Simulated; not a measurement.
Input (PBE0/def2-QZVPP): A basis named .json is the Basis Set Exchange file of that set.

Input:
```yaml
crystal:
  periodic: [false, false, false]
  atoms:
    - {symbol: P, position_ang: [-0.00000000, -0.00000000, -0.99121818]}
    - {symbol: P, position_ang: [0.00000000, 0.00000000, 0.99121818]}
basis:
  gaussian:
    orbitals: def2-QZVPP.json
hamiltonian:
  xc: {name: PBE0}
total_charge: -1
magnetization: {spin_polarized: true, initial_magnetization: 1}
```

End of the output:

```
WARN dft: RAYON_NUM_THREADS=1 ignored (pool sized by the plan → 1); use --threads N
Functional definition: PBE0
integrals: 0.04 GiB planned
748 factors; their error is unknown
mean field: 0.56 GiB planned
mean field evaluation 1: about -18571.4208 eV, gradient 4.6e0 eV
mean field evaluation 2: about -18571.4992 eV, gradient 3.2e0 eV
mean field evaluation 4: about -18571.5437 eV, gradient 2.6e-1 eV
mean field evaluation 8: about -18571.5752 eV, gradient 3.3e-3 eV
mean field evaluation 16: about -18571.4107 eV, gradient 4.0e0 eV
mean field -18571.57517609 eV, -682.4927994556 hartree, gradient 7.0e-6 eV, S^2 0.757509; 2 other end points of the search recorded, 0 dependent functions left out
reference -18571.57519383 eV, -682.4928001073 hartree; 16, 15 occupied and 124, 125 virtual orbitals, 748 factors
Total energy: -18571.57519383 eV, -682.4928001073 hartree
```
